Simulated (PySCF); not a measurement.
Gas-phase reaction: 4 CH3SH + C4H8 (1-butene) ⇌ 4 (CH3)2S

Energies from PySCF (xtb for GFN2), thermal terms from the rigid-rotor harmonic-oscillator model, ideal gas at 1 bar. S°(298 K) at PBE0/def2-TZVP differs from the NASA 1993 table for C4H8 (1-butene) (-15 J/mol/K); whether the harmonic model or the table's entry is off was not settled. † marks an energy on the PBE0/def2-TZVP geometry and frequencies; other levels use their own. All species are closed-shell singlets. B3LYP is the form with VWN-RPA correlation. The harmonic model lacks anharmonicity and excited electronic states, which grow with temperature; levels with a mode under 35 cm⁻¹ are left out. Internal rotation in CH3SH, C4H8 (1-butene), (CH3)2S is treated as a harmonic vibration of one conformer, which makes the entropy rough.

ΔH° and ΔS° at 298 K: B3LYP/def2-TZVP† -49 kJ, -173 J/K; BLYP/def2-TZVP† -40 kJ, -173 J/K; GFN2-xTB -61 kJ, -165 J/K.

### Question
With the heat capacities included, give log10 K (1 bar) at 800, 1000, 1400, 1800, 2000 K from B3LYP/def2-TZVP†, BLYP/def2-TZVP†, GFN2-xTB.

### Answer
```csv
T (K),B3LYP/def2-TZVP†,BLYP/def2-TZVP†,GFN2-xTB
800,-5.8,-6.4,-4.5
1000,-6.4,-6.8,-5.3
1400,-7.0,-7.3,-6.1
1800,-7.3,-7.6,-6.5
2000,-7.4,-7.6,-6.7
```
